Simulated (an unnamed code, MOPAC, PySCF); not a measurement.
Dimer: H2O (SMILES O) (first 3 atoms) with ClF (SMILES FCl); geometry from B3LYP-D3(BJ)/def2-TZVP.
(charge 0, multiplicity 1):
```xyz
5

O     -0.32912     0.46415     0.02711
H     -0.71489    -0.33334    -0.35451
H      0.54676     0.55023    -0.36768
F      0.38845    -0.50246     3.96601
Cl     0.08508    -0.09258     2.37571
```

Interaction energies are E(AB) − E(A) − E(B) at the monomers' geometry in the complex; basis-set methods are counterpoise corrected. Rows marked so take none.

Frozen-core correlation. CBS(a, b) extrapolates the correlation energy as X⁻³ and adds the Hartree–Fock energy of set b. Rows in 3-21G, 6-31G*, STO-3G carry no dispersion term and start afresh at each structure (6-31G* with six Cartesian d functions). MP2/6-31G* freezes PySCF's default core. The state that AM1, PM3 reach isn't checked.

Run with the unnamed code with Gaussian orbitals; MOPAC for AM1, PM3 (differences of heats of formation); PySCF for 3-21G rows, 6-31G* rows, STO-3G rows, the dispersion terms.

Other levels give for the interaction energy: PBE/def2-TZVPPD -32.9; B3LYP/def2-TZVPPD -24.0; B3LYP-D3(BJ)/def2-TZVPPD -28.5; wB97M-V/def2-TZVPPD -25.0; MP2/CBS(aug-cc-pV(T+d)Z, aug-cc-pV(Q+d)Z) + ΔCCSD(T)/aug-cc-pV(T+d)Z -22.5 kJ/mol.

Common cheap choices:

```csv
level,interaction energy (kJ/mol),"less -22.5 (MP2/CBS(aug-cc-pV(T+d)Z, aug-cc-pV(Q+d)Z) + ΔCCSD(T)/aug-cc-pV(T+d)Z)"
AM1,16.0,38.5
PM3,2.4,24.9
HF/STO-3G (no counterpoise),14.8,37.2
HF/3-21G (no counterpoise),-29.9,-7.4
HF/6-31G*,-14.1,8.4
HF/6-31G* (no counterpoise),-18.8,3.7
B3LYP/3-21G (no counterpoise),-53.8,-31.3
MP2/6-31G* (no counterpoise),-28.8,-6.4
```
